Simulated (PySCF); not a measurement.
1-methylpyrrole, C5H7N.
Numbering: `[CH3:1][n:2]1[cH:3][cH:4][cH:5][cH:6]1` (hydrogens: H7, H8, H9 on C1; H10 on C3; H11 on C4; H12 on C5; H13 on C6)

Structure optimised with GFN2-xTB, isolated species.

(1) List the bond lengths and angles at this level.

## Answers

(1) 
```tsv
bond	length (Å)
C1–N2	1.434
N2–C3, N2–C6	1.358
C3–C4, C5–C6	1.368
C4–C5	1.407
C1–H7, C1–H8, C1–H9	1.092
C3–H10, C6–H13	1.073
C4–H11, C5–H12	1.072
```

Bonds in one row agree within 0.01 Å and their mean is given. A selection of angles:
```tsv
angle	degrees
N2–C1–H7	109.9
N2–C1–H8	111.2
H7–C1–H8	108.5
H8–C1–H9	108.5
C1–N2–C3	125.6
C3–N2–C6	108.7
N2–C3–C4	108.7
N2–C3–H10	121.1
C4–C3–H10	130.2
C3–C4–C5	107.0
C3–C4–H11	126.4
C5–C4–H11	126.6
```

The C–N distances run from 1.358 Å (N2–C6, aromatic) to 1.434 Å (C1–N2, drawn single), a spread of 0.076 Å. The 3 C–C bonds span 1.368 Å (C3–C4, aromatic) to 1.407 Å (C4–C5, aromatic), a spread of 0.039 Å. The 5-membered ring N2–C3–C4–C5–C6 has internal angles of 107.0° to 108.7°; it is planar, 0.00 Å rms from its mean plane, widest ring torsion 0°. N2 (pyrrole-type nitrogen) is planar (angles 125.6°, 125.6° and 108.7°, sum 360.0°, 0.02 Å off the plane of its three neighbours). The 6 heavy atoms lie in one plane (0.010 Å rms).

Point group: Cs (tolerance 0.08 Å). No frequency check.

All values are computed, not measured.

Time and hardware: the B3LYP/pcJ-1 indirect spin-spin coupling run behind this (13 atoms in its input) took 47 s on one thread (processor not recorded).
